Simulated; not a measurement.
# C3H7O radical: energies up the ladder, part 2 of 2

Aim: energies up the ladder, for C3H7O radical, with the cost of each level. Spin multiplicity 2.

Gaussian bases. Earlier steps stand in the parts before.

## 5. Single point, PBE-D4/def2-TZVPPD

File input.yaml:

```yaml
crystal:
  periodic: [false, false, false]
  atoms:
    - { symbol: C, position_ang: [-1.87361537, -0.01494269, -0.47828985] }
    - { symbol: C, position_ang: [-0.64285741, -0.27855083, 0.37134616] }
    - { symbol: C, position_ang: [0.62461889, 0.23520501, -0.28803502] }
    - { symbol: O, position_ang: [1.78031402, 0.04360472, 0.39147212] }
    - { symbol: H, position_ang: [-2.01161735, 1.05464037, -0.65743287] }
    - { symbol: H, position_ang: [-1.79632799, -0.50403513, -1.45295761] }
    - { symbol: H, position_ang: [-2.77777853, -0.38659837, 0.00531719] }
    - { symbol: H, position_ang: [-0.52746397, -1.34971965, 0.5574234] }
    - { symbol: H, position_ang: [-0.74312152, 0.19966545, 1.34945677] }
    - { symbol: H, position_ang: [0.76073818, -0.20925826, -1.29511636] }
    - { symbol: H, position_ang: [0.54826104, 1.31687938, -0.51937395] }
magnetization:
  spin_polarized: true
  initial_magnetization: 1
basis:
  gaussian: { orbitals: def2-TZVPPD.json }
hamiltonian:
  xc: pbe
  dispersion: d4
```

Command:

```
$ dft run input.yaml --threads 4 --pin off --max-ram 10240MiB --backend cpu --events-out ev --progress --plain --runs-dir out
```

The log of the run:

```text
Warning: RAYON_NUM_THREADS=4 ignored (pool sized by the plan → 4); use --threads N
Engine: dft, x86_64-unknown-linux-gnu
Functional definition: PBE
  parameter kappa = 0.804
  parameter beta = 0.06672455060314922
  exchange = pbe_x(kappa = kappa, mu = beta*pi^2/3)
  correlation = pbe_c(beta = beta)
1119 factors; their error is unknown
mean field evaluation 1: about -5253.1203 eV, gradient 5.2e1 eV
mean field evaluation 2: about -5224.4439 eV, gradient 8.6e1 eV
mean field evaluation 4: about -5265.1768 eV, gradient 1.2e1 eV
mean field evaluation 8: about -5265.7619 eV, gradient 2.3e-1 eV
mean field evaluation 16: about -5265.7184 eV, gradient 2.0e-3 eV
mean field evaluation 32: about -5265.5289 eV, gradient 5.3e0 eV
mean field -5265.71834532 eV, -193.5115799584 hartree, gradient 9.5e-6 eV, S^2 0.752750; 3 other end points of the search recorded, 0 dependent functions left out
reference -5265.71839940 eV, -193.5115819458 hartree; 17, 16 occupied and 253, 254 virtual orbitals, 1119 factors
Total energy: -5265.87140754 eV, -193.5172048913 hartree
```

It took 5.8 s on 4 threads of Intel Xeon Platinum 8488C (Sapphire Rapids), shared host; peak memory 0.72 GiB.

## 6. Single point, r2SCAN-D4/def2-TZVPPD

input.yaml, as its differences from that of step 5:

```diff
@@ -20,3 +20,3 @@
 hamiltonian:
-  xc: pbe
+  xc: r2scan
   dispersion: d4
```

Command:

```
$ dft run input.yaml --threads 4 --pin off --max-ram 10240MiB --backend cpu --events-out ev --progress --plain --runs-dir out
```

The log of the run:

```text
Warning: RAYON_NUM_THREADS=4 ignored (pool sized by the plan → 4); use --threads N
Engine: dft, x86_64-unknown-linux-gnu
Functional definition: r2SCAN
  parameter k0 = 0.174
  parameter k1 = 0.065
  parameter a1 = 4.9479
  exchange = r2scan_x(k0 = k0, k1 = k1, a1 = a1)
  correlation = r2scan_c
1119 factors; their error is unknown
mean field evaluation 1: about -5259.1995 eV, gradient 4.7e1 eV
mean field evaluation 2: about -5246.0888 eV, gradient 6.6e1 eV
mean field evaluation 4: about -5269.3254 eV, gradient 6.6e0 eV
mean field evaluation 8: about -5269.5083 eV, gradient 2.7e-1 eV
mean field evaluation 16: about -5269.4625 eV, gradient 2.4e-2 eV
mean field evaluation 32: about -5269.4625 eV, gradient 1.8e-5 eV
mean field -5269.46252847 eV, -193.6491761514 hartree, gradient 1.1e-5 eV, S^2 0.755565; 3 other end points of the search recorded, 0 dependent functions left out
reference -5269.46254839 eV, -193.6491768833 hartree; 17, 16 occupied and 253, 254 virtual orbitals, 1119 factors
Total energy: -5269.50125551 eV, -193.6505993439 hartree
```

Wall time 12 s (4 threads of Intel Xeon Platinum 8488C (Sapphire Rapids), shared host); peak memory 0.85 GiB.

## 7. Single point, B3LYP-D4/def2-TZVPPD

input.yaml, as its differences from that of step 6:

```diff
@@ -20,3 +20,3 @@
 hamiltonian:
-  xc: r2scan
+  xc: { name: B3LYP }
   dispersion: d4
```

Command:

```
$ dft run input.yaml --threads 4 --pin off --max-ram 10240MiB --backend cpu --events-out ev --progress --plain --runs-dir out
```

The log of the run:

```text
Warning: RAYON_NUM_THREADS=4 ignored (pool sized by the plan → 4); use --threads N
Engine: dft, x86_64-unknown-linux-gnu
Functional definition: B3LYP
  parameter a0 = 0.2
  parameter ax = 0.72
  parameter ac = 0.81
  exchange = (1 - a0 - ax)*slater_x + ax*b88_x + a0*exact_x
  correlation = (1 - ac)*vwn_rpa_c + ac*lyp_c
1119 factors; their error is unknown
mean field evaluation 1: about -5263.3732 eV, gradient 4.5e1 eV
mean field evaluation 2: about -5257.8944 eV, gradient 5.5e1 eV
mean field evaluation 4: about -5272.7490 eV, gradient 2.2e0 eV
mean field evaluation 8: about -5272.7734 eV, gradient 9.0e-2 eV
mean field evaluation 16: about -5272.7462 eV, gradient 2.0e-3 eV
mean field evaluation 32: about -5272.6714 eV, gradient 2.5e-1 eV
mean field -5272.74620945 eV, -193.7698492016 hartree, gradient 1.2e-5 eV, S^2 0.754086; 2 other end points of the search recorded, 0 dependent functions left out
reference -5272.74650327 eV, -193.7698599992 hartree; 17, 16 occupied and 253, 254 virtual orbitals, 1119 factors
Total energy: -5272.98955525 eV, -193.7787919947 hartree
```

It took 8.9 s on 4 threads of Intel Xeon Platinum 8488C (Sapphire Rapids), shared host; peak memory 1 GiB.

## 8. Single point, wB97M-V/def2-TZVPPD

input.yaml, as its differences from that of step 7:

```diff
@@ -20,3 +20,2 @@
 hamiltonian:
-  xc: { name: B3LYP }
-  dispersion: d4
+  xc: { name: wB97M-V }
```

Command:

```
$ dft run input.yaml --threads 4 --pin off --max-ram 10240MiB --backend cpu --events-out ev --progress --plain --runs-dir out
```

The log of the run, cut to the lines that bear on the results:

```text
Warning: RAYON_NUM_THREADS=4 ignored (pool sized by the plan → 4); use --threads N
[...]
Functional definition: wB97M-V
[...]
  gx(w, u) = 1 - cx + cx01*u + cx10*w
  gss(w, u) = css00 + css04*u^4 + css10*w + css20*w^2 + css43*w^4*u^3
  gos(w, u) = cos00 + cos10*w + (cos20 + cos21*u)*w^2 + (cos60 + cos61*u)*w^6
[...]
      + integral(e_c_pw_mod_opposite_spin*gos(b97_w_opposite, b97_u_opposite)) + vv10(b, c)
1119 factors; their error is unknown
375 factors; integrals over basis functions are off by at most 2.3e-5 eV
[...]
mean field -5269.86988141 eV, -193.6641460958 hartree, gradient 7.1e-6 eV, S^2 0.753973; 2 other end points of the search recorded, 0 dependent functions left out
reference -5269.86994405 eV, -193.6641483977 hartree; 17, 16 occupied and 253, 254 virtual orbitals, 1119 factors
Total energy: -5269.86994405 eV, -193.6641483977 hartree
```

Wall time 26 s (4 threads of Intel Xeon Platinum 8488C (Sapphire Rapids), shared host); peak memory 1.4 GiB.

## 9. Single point, B2PLYP/def2-TZVPPD

input.yaml, as its differences from that of step 8:

```diff
@@ -20,2 +20,2 @@
 hamiltonian:
-  xc: { name: wB97M-V }
+  xc: { name: B2PLYP }
```

Command:

```
$ dft run input.yaml --threads 4 --pin off --max-ram 10240MiB --backend cpu --events-out ev --progress --plain --runs-dir out
```

The log of the run, cut to the lines that bear on the results:

```text
Warning: RAYON_NUM_THREADS=4 ignored (pool sized by the plan → 4); use --threads N
[...]
Functional definition: B2PLYP
[...]
1551 factors; integrals over basis functions are off by at most 9.8e-4 eV
[...]
mean field -5261.58671608 eV, -193.3597453844 hartree, gradient 5.4e-6 eV, S^2 0.756677; 2 other end points of the search recorded, 0 dependent functions left out
4 core orbitals not correlated: weight in the atoms' cores, before any rotation towards them, 1.000 or more for the frozen orbitals, at most 0.000 for the correlated occupied ones
reference -5261.58689369 eV, -193.3597519116 hartree; 13, 12 occupied and 253, 254 virtual orbitals, 1551 factors
second order -23.61047867 eV of doubles, -0.00000000 eV of singles
Total energy: -5267.96172293 eV, -193.5940225651 hartree
```

Run time: 14 s. Hardware: 4 threads of Intel Xeon Platinum 8488C (Sapphire Rapids), shared host; peak memory 1.1 GiB.

## 10. Single point, LDA/def2-TZVPPD

input.yaml, as its differences from that of step 9:

```diff
@@ -20,2 +20,2 @@
 hamiltonian:
-  xc: { name: B2PLYP }
+  xc: lda
```

Command:

```
$ dft run input.yaml --threads 4 --pin off --max-ram 10240MiB --backend cpu --events-out ev --progress --plain --runs-dir out
```

The log of the run:

```text
Warning: RAYON_NUM_THREADS=4 ignored (pool sized by the plan → 4); use --threads N
Engine: dft, x86_64-unknown-linux-gnu
Functional definition: SPW92
  exchange = slater_x
  correlation = pw_c
1119 factors; their error is unknown
mean field evaluation 1: about -5212.9553 eV, gradient 5.5e1 eV
mean field evaluation 2: about -5180.5732 eV, gradient 9.1e1 eV
mean field evaluation 4: about -5226.0228 eV, gradient 1.5e1 eV
mean field evaluation 8: about -5226.8637 eV, gradient 2.2e-1 eV
mean field evaluation 16: about -5226.8231 eV, gradient 9.2e-4 eV
mean field evaluation 32: about -5226.8081 eV, gradient 1.7e0 eV
mean field -5226.82312311 eV, -192.0822069063 hartree, gradient 9.9e-6 eV, S^2 0.752219; 3 other end points of the search recorded, 0 dependent functions left out
reference -5226.82317497 eV, -192.0822088120 hartree; 17, 16 occupied and 253, 254 virtual orbitals, 1119 factors
Total energy: -5226.82317497 eV, -192.0822088120 hartree
```

Run time: 3.1 s. Hardware: 4 threads of Intel Xeon Platinum 8488C (Sapphire Rapids), shared host; peak memory 0.68 GiB.

## 11. Single point, PBE0-D4/def2-SVPD

input.yaml, as its differences from that of step 10:

```diff
@@ -18,4 +18,5 @@
 basis:
-  gaussian: { orbitals: def2-TZVPPD.json }
+  gaussian: { orbitals: def2-SVPD }
 hamiltonian:
-  xc: lda
+  xc: pbe0
+  dispersion: d4
```

Command:

```
$ dft run input.yaml --threads 4 --pin off --max-ram 10240MiB --backend cpu --events-out ev --progress --plain --runs-dir out
```

The log of the run:

```text
Warning: RAYON_NUM_THREADS=4 ignored (pool sized by the plan → 4); use --threads N
Engine: dft, x86_64-unknown-linux-gnu
Functional definition: PBE0
  parameter a = 0.25
  parameter kappa = 0.804
  parameter beta = 0.06672455060314922
  exchange = (1 - a)*pbe_x(kappa = kappa, mu = beta*pi^2/3) + a*exact_x
  correlation = pbe_c(beta = beta)
1140 factors; their error is unknown
mean field evaluation 1: about -5254.6969 eV, gradient 3.5e1 eV
mean field evaluation 2: about -5253.1276 eV, gradient 4.0e1 eV
mean field evaluation 4: about -5260.6733 eV, gradient 2.9e0 eV
mean field evaluation 8: about -5260.7141 eV, gradient 8.4e-2 eV
mean field evaluation 16: about -5260.6860 eV, gradient 1.5e-3 eV
mean field evaluation 32: about -5260.5127 eV, gradient 4.0e0 eV
mean field -5260.68603662 eV, -193.3266460247 hartree, gradient 1.0e-5 eV, S^2 0.754361; 2 other end points of the search recorded, 0 dependent functions left out
reference -5260.68607020 eV, -193.3266472589 hartree; 17, 16 occupied and 122, 123 virtual orbitals, 1140 factors
Total energy: -5260.81275014 eV, -193.3313026607 hartree
```

Wall time 3.6 s (4 threads of Intel Xeon Platinum 8488C (Sapphire Rapids), shared host); peak memory 0.48 GiB.

## 12. Single point, PBE-D4/def2-SVPD

input.yaml, as its differences from that of step 11:

```diff
@@ -20,3 +20,3 @@
 hamiltonian:
-  xc: pbe0
+  xc: pbe
   dispersion: d4
```

Command:

```
$ dft run input.yaml --threads 4 --pin off --max-ram 10240MiB --backend cpu --events-out ev --progress --plain --runs-dir out
```

The log of the run:

```text
Warning: RAYON_NUM_THREADS=4 ignored (pool sized by the plan → 4); use --threads N
Engine: dft, x86_64-unknown-linux-gnu
Functional definition: PBE
  parameter kappa = 0.804
  parameter beta = 0.06672455060314922
  exchange = pbe_x(kappa = kappa, mu = beta*pi^2/3)
  correlation = pbe_c(beta = beta)
1140 factors; their error is unknown
mean field evaluation 1: about -5250.4780 eV, gradient 4.4e1 eV
mean field evaluation 2: about -5233.6460 eV, gradient 7.0e1 eV
mean field evaluation 4: about -5259.9762 eV, gradient 5.7e0 eV
mean field evaluation 8: about -5260.1214 eV, gradient 1.6e-1 eV
mean field evaluation 16: about -5260.0552 eV, gradient 4.5e-4 eV
mean field evaluation 32: about -5259.9827 eV, gradient 3.1e-1 eV
mean field -5260.05516314 eV, -193.3034618518 hartree, gradient 3.1e-6 eV, S^2 0.752578; 3 other end points of the search recorded, 0 dependent functions left out
reference -5260.05520872 eV, -193.3034635268 hartree; 17, 16 occupied and 122, 123 virtual orbitals, 1140 factors
Total energy: -5260.20821686 eV, -193.3090864723 hartree
```

It took 2.7 s on 4 threads of Intel Xeon Platinum 8488C (Sapphire Rapids), shared host; peak memory 0.3 GiB.

## 13. The levels compared

```
              level  C1–C2 (Å)  C2–C3 (Å)  C3–O4 (Å)  rotational constants (MHz)  dipole (D)  highest frequency (cm⁻¹)  CPU time
PBE0-D4/def2-TZVPPD     1.5186     1.5183     1.3543       28155, 3970.4, 3715.9        2.15                      3129   3.9 min
```

Constants are for the commonest isotopes at the equilibrium geometry; times are CPU times of the relaxations.

## 14. Total energies

```
                level  energy (eV)  CPU time
   PBE-D4/def2-TZVPPD   -5265.8714      20 s
r2SCAN-D4/def2-TZVPPD   -5269.5013      44 s
 B3LYP-D4/def2-TZVPPD   -5272.9896      33 s
  wB97M-V/def2-TZVPPD   -5269.8699      96 s
   B2PLYP/def2-TZVPPD   -5267.9617      52 s
      LDA/def2-TZVPPD   -5226.8232     9.7 s
    PBE0-D4/def2-SVPD   -5260.8128      13 s
     PBE-D4/def2-SVPD   -5260.2082     8.5 s
```

## 15. What came out

The summary covers parts 1 to 2.

| quantity | value |
| --- | --- |
| C1–C2 at PBE0-D4/def2-TZVPPD | 1.519 Å |
| C2–C3 at PBE0-D4/def2-TZVPPD | 1.518 Å |
| C3–O4 at PBE0-D4/def2-TZVPPD | 1.354 Å |
| frequencies at PBE0-D4/def2-TZVPPD | 33 to 3129 cm⁻¹ |
| energy at PBE-D4/def2-SVPD | -5260.208 eV |

**Reading.** No mode is imaginary, so the geometry is a minimum. These totals serve in differences with atoms or fragments at the same level; alone they don't rank the methods.
